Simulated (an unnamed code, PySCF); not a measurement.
Wanted: the gas-phase enthalpy of formation of COC(=O)/C=C\F [methyl (Z)-3-fluoroprop-2-enoate] at 298 K. Reaction (SMILES): COC(=O)/C=C\F [methyl (Z)-3-fluoroprop-2-enoate] + 4 C (CH4) + O (H2O) -> C=C (C2H4) + C=O (CH2O) + CC (C2H6) [ethane] + CF (CH3F) [fluoromethane] + 2 CO (CH4O); bond separation energy.

Geometries: B3LYP-D3(BJ)/def2-TZVP minima from the unnamed code, one conformer each, not searched for the lowest. Valence correlation only, unless marked. Open shells are spin-unrestricted. Spin-orbit coupling is left out. Non-relativistic. Basis-set limits of correlation are two-point, X^-3; Hartree-Fock from the larger set. The bracket is a focal-point correction in the basis named. Thermal terms are rigid-rotor harmonic-oscillator values from B3LYP-D3(BJ) frequencies (unnamed code or PySCF) at 298.15 K and 1 atm. 1 Eh = 627.5095 kcal/mol. PBE is always shown; the other two functionals were drawn at random. The atomisation route leaves out scalar relativity and anharmonic zero-point terms, the atoms' spin-orbit terms, and in the frozen-core level the core correlation. Atomic data: G2/97 table in ASE.

Tabulated enthalpies of formation of the partners: C (CH4) -17.8 kcal/mol, ATcT 1.112; C=C (C2H4) 12.6 kcal/mol, ATcT 1.112; C=O (CH2O) -26.1 kcal/mol, ATcT 1.112; CC (C2H6) -20.0 kcal/mol, ATcT 1.112; CF (CH3F) -56.5 kcal/mol, ATcT 1.112; CO (CH4O) -48.0 kcal/mol, ATcT 1.112; O (H2O) -57.8 kcal/mol, ATcT 1.112.

```
level                                                       computed ΔH of the reaction (kcal/mol)  ΔHf by atomisation and measured atoms (kcal/mol)
----------------------------------------------------------  --------------------------------------  ------------------------------------------------
PBE/def2-TZVPD (unnamed code)                                                                       60.6                                            -161.3
r2SCAN-D4/def2-TZVPD (unnamed code + dftd4)                                                         65.3                                            -123.9
wB97X-V/def2-TZVPD (unnamed code)                                                                   57.4                                            -116.3
RI-MP2/CBS(cc-pVTZ,cc-pVQZ)+[CCSD(T)-MP2]/cc-pVTZ (unnamed code)                                    57.0                                            -113.9
```

**Question.** Derive ΔHf from the reaction at each level, and compare how far the levels part by the two routes.

**Answer.** 
The partners sum to -57.0 kcal/mol (products minus other reactants), so ΔHf = (-57.0 - ΔH):
- PBE/def2-TZVPD: -117.6
- r2SCAN-D4/def2-TZVPD: -122.3
- wB97X-V/def2-TZVPD: -114.4
- RI-MP2/CBS(cc-pVTZ,cc-pVQZ)+[CCSD(T)-MP2]/cc-pVTZ: -114.0
All levels span 8.3 kcal/mol by the reaction and 47.4 by atomisation; without PBE they span 8.3 and 10.0. The target has no sound value in the tables used.
